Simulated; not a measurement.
# Worked example: C2H5F + C4H11N → C2H7N + C4H9F

Species: C2H5F `CCF`, singlet; C4H11N (isobutylamine) `CC(C)CN`, singlet; C2H7N (ethanamine) `CCN`, singlet; C4H9F `CC(C)CF`, singlet. The partners trade F for NH2; both sit on C, so the bond types are kept.

Shapes, held fixed at every level: PBE0-D4/def2-TZVP. Flexible molecules stand in one conformer, not always the lowest. Programs: an electronic-structure code. The zero-point and thermal change to 298 K, harmonic and unscaled (PBE0-D4/def2-TZVP), is +0.3 kJ/mol.

At CCSD(T)/CBS estimate; 1 Eh = 2625.50 kJ/mol:

```
species  energy (Eh)
  C2H5F  -178.901408
 C4H11N  -213.540719
  C2H7N  -135.016517
  C4H9F  -257.425196
```

Question: Work out ΔH(298 K) of the reaction at this level.

Answer: 
1. Products less reactants: (-135.016517) + (-257.425196) − [(-178.901408) + (-213.540719)] = 0.000414 Eh = +1.1 kJ/mol.
2. With the thermal change: +1.1 + (+0.3) = +1.4 kJ/mol.

Other levels give -2.3 (CCSD/def2-SVP) to +2.9 kJ/mol (SPW92/def2-TZVPP). No measured value is set beside it here. The CBS estimate extrapolates MP2 from def2-TZVPP and def2-QZVPP and adds CCSD(T) − MP2 in the triple-zeta set, cores frozen.

Time and hardware: 24 of the runs behind this (inputs of 8 to 16 atoms) needed 0.65 s to 16 min of wall time each (median 4.7 s), on 2 to 4 threads of Arm Neoverse V1 (where recorded). Some hosts were shared, so the times are rough. The program was a development build.
